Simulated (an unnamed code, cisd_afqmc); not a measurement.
Species: CHF3, charge 0, singlet. CHF3 (fluoroform, SMILES FC(F)F).
B3LYP-D3(BJ)/def2-TZVP minimum from the unnamed code:
```xyz
5

C      0.0005     0.0013     0.3394
H      0.0023     0.0053     1.4297
F      0.0060     1.2554    -0.1331
F      1.0843    -0.6338    -0.1277
F     -1.0909    -0.6231    -0.1243
```
Charge 0, spin multiplicity 1.

Atomisation energy term by term, kcal/mol (programs: unnamed code, cisd_afqmc). Open shells are spin-unrestricted; no spin-orbit coupling. Cores are frozen in correlated methods. Rows without X2C or -DK are non-relativistic. AFQMC/CISD: phaseless, guided by CISD from CCSD amplitudes; bars are statistical, one sigma. Outlying blocks are dropped, and bars are widened where a walk drifts. Over all cases where full CI ran beside it in this data, AFQMC minus full CI had a median of +0.1 mEh and passed +0.4 mEh in a tenth of the cases. CBS(X,Y): correlation extrapolated as X^-3, Hartree-Fock from the larger set (Q,5: extrapolated as (X+1)exp(-9√X)). A bracket is a step between two methods taken in the basis named. '+ core + X2C': CCSD(T) terms for core correlation (cc-pwCVTZ) and scalar relativity (cc-pVTZ-DK). Where a partner has so few electrons that a lower coupled-cluster level is exact, that level stands in.

| term | basis | kcal/mol |
|---|---|---|
| Hartree-Fock | CBS(cc-pVQZ,cc-pV5Z) | 312.66 |
| CCSD correlation | CBS(cc-pVQZ,cc-pV5Z) | 135.09 |
| (T) | CBS(cc-pVQZ,cc-pV5Z) | 11.09 |
| CCSDT(Q) - CCSD(T) | cc-pVDZ | 0.67 |
| core correlation | cc-pwCVTZ | 1.16 |
| scalar relativity | X2C, cc-pVTZ-DK | -0.68 |
| minus zero-point energy | B3LYP-D3(BJ)/def2-TZVP, harmonic | -15.73 |
| sum: D0 |  | 444.3 |

The step beyond CCSD(T) by other levels: AFQMC/CISD in cc-pVTZ 0.30 ± 0.30; AFQMC/CISD in cc-pVQZ 1.27 ± 0.28 kcal/mol.
